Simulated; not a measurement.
System: C₃H₈O (charge 0, singlet). SMILES: CCCO
Coordinates optimised at B3LYP-D3(BJ)/def2-TZVP:
```
C
H 1 1.0931
H 1 1.0931 2 106.71
C 1 1.5158 2 108.50 3 116.72
H 4 1.0982 1 109.76 2 -178.75
H 4 1.0982 5 107.60 1 119.40
O 4 1.4257 5 110.66 6 121.00
H 7 0.9622 4 108.88 5 -59.59
C 1 1.5259 2 110.31 3 -119.84
H 9 1.0907 1 111.06 2 58.82
H 9 1.0927 10 107.62 1 -122.12
H 9 1.0927 10 107.62 11 -115.77
```
Charge 0, spin multiplicity 1.

Wanted: enthalpy of formation at 298 K, in kcal/mol. Terms: non-relativistic; dispersion terms only where a functional's name holds one; no spin-orbit coupling; UHF or UKS for open shells. First-principles rows: single points at B3LYP-D3(BJ) geometries, with unscaled harmonic terms from B3LYP/6-31G* at its own minima, enthalpies of formation by atomisation with measured atoms.

| species | coefficient | E at B3LYP/STO-3G, Eh | E at wB97X-V/def2-TZVPD, Eh | H(298 K) - E, kcal/mol |
|---|---|---|---|---|
| CCCO | +1 | -191.86809 | -194.37097 | 72.46 |
| C atom | -3 | -37.35240 | -37.84665 | - |
| H atom | -8 | -0.46753 | -0.50049 | - |
| O atom | -1 | -74.03486 | -75.06921 | - |

The atoms take no thermal term, since their enthalpies of formation at 0 K are used: the result is the sum of coefficient times E, plus the molecule's thermal term, plus number times (enthalpy of formation minus H(298) - H(0)) over the atoms. Measured values of the atoms (G2/97 table in ASE), kcal/mol:

| atom | number | enthalpy of formation of the gas at 0 K | H(298) - H(0) of the element's standard state |
|---|---|---|---|
| C | 3 | 169.98 | 0.25 |
| H | 8 | 51.63 | 1.01 |
| O | 1 | 58.99 | 1.04 |

Measured values: CRC Handbook, as tabulated in the package chemicals; they hold spin-orbit and core effects, anharmonicity and other conformers.  Value to compare with, the measured value: -61.0 kcal/mol. 1 Eh = 627.5095 kcal/mol.

Work the quantity out at each level, and compare with the measured value.


- B3LYP/STO-3G: the sum of coefficient times E is -2.03579 Eh, or -1277.48 kcal/mol; the thermal terms add 72.46; the atoms' measured terms add 972.10. Result: -232.9 kcal/mol. Its error against the measured value is -171.9 kcal/mol.
- wB97X-V/def2-TZVPD: the sum of coefficient times E is -1.75789 Eh, or -1103.09 kcal/mol; the thermal terms add 72.46; the atoms' measured terms add 972.10. Result: -58.5 kcal/mol. Its error against the measured value is 2.5 kcal/mol.
